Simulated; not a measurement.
Zinc-blende HgS (metastable phase): smallest direct gap on the k points sampled by level of theory

No measured gap is used here. At LDA, PBE and PBEsol the bands are inverted (the Hg s-like level at Γ lies below the S p-like ones), so their small gap is opened by spin–orbit coupling and isn't an ordinary s–p gap.

| level (code) | value (eV) | cell (Å³/atom) |
|---|---|---|
| LDA+SOC | 0.11 | 24.91 |
| PBE+SOC | 0.11 | 24.91 |
| PBEsol+SOC | 0.11 | 24.91 |
| HSE06+SOC | 0.38 | 24.91 |
| LC-ωPBE | ? | 24.72 |
| PBE0+SOC | 0.95 | 24.91 |
| Hartree–Fock | ? | 24.91 |

**Question.** Complete the blanks.

**Answer.** 
- LC-ωPBE, value (eV): 5.02
- Hartree–Fock, value (eV): 6.53

At these levels the smallest gap is indirect and lower: LDA+SOC 0.04, PBE+SOC 0.04, PBEsol+SOC 0.04 eV. Computed values are for a static lattice. Levels without +SOC have no spin–orbit coupling; where heavier elements are present it shifts gaps, mostly down, and can invert bands.  Values are at the measured cell; LC-ωPBE at the level's own relaxed cell. Cutoffs and k meshes differ between the levels. The program's density-functional and Hartree–Fock values are scalar-relativistic unless marked +SOC, with PAW data made under PBE.
